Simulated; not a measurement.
Program: an electronic-structure code.

input.yaml

```yaml
crystal:
  periodic: [false, false, false]
  atoms:
    - { symbol: B, position_ang: [0.000398, -3.3e-05, -0.465048] }
    - { symbol: Cl, position_ang: [0.000561, 0.012693, 1.285375] }
    - { symbol: H, position_ang: [1.049079, -0.003999, -1.027655] }
    - { symbol: H, position_ang: [-1.048362, -0.003955, -1.027553] }
    - { symbol: C, position_ang: [-0.000342, -0.001201, 5.006212] }
    - { symbol: H, position_ang: [-0.585406, -0.912252, 5.008585] }
    - { symbol: H, position_ang: [1.081123, -0.052259, 5.000468] }
    - { symbol: H, position_ang: [-0.49695, 0.960908, 5.011116] }
magnetization:
  spin_polarized: true
  initial_magnetization: 1
basis:
  gaussian: { orbitals: "6-31G*" }
hamiltonian:
  xc: b3lyp
neb:
  order_check: false
  images: 5
  f_tol: 0.03
  max_iterations: 8
  initial_path: linear
  final_atoms:
    - { symbol: B, position_ang: [-0.00015873, 0.01363153, -0.80443671] }
    - { symbol: Cl, position_ang: [-0.00031265, 0.02920459, 2.79699489] }
    - { symbol: H, position_ang: [1.07197403, -0.01886219, -1.32503867] }
    - { symbol: H, position_ang: [-1.07199298, -0.01892696, -1.32565017] }
    - { symbol: C, position_ang: [0.00012411, 0.0024802, 4.60142364] }
    - { symbol: H, position_ang: [-0.55821499, -0.87195655, 4.93692161] }
    - { symbol: H, position_ang: [1.03238529, -0.05129638, 4.94851329] }
    - { symbol: H, position_ang: [-0.47370308, 0.91562776, 4.96277212] }
  spring: -5.0
```

Command:

```bash
$ dft run input.yaml --threads 1 --pin off --max-ram 2048MiB --backend cpu --events-out ev --progress --plain --runs-dir out
```

Question: What happens when this is run?

Answer: The program refused the input.

```
Error: invalid value for `neb.spring`: must be finite and > 0; got -5 eV/Å²
```

Timing: the B3LYP/6-31G* path search behind this (8 atoms in its input) lasted 0.03 s of wall time on one thread of Arm Neoverse V1. The host was shared, so the time is rough. The program was a development build.
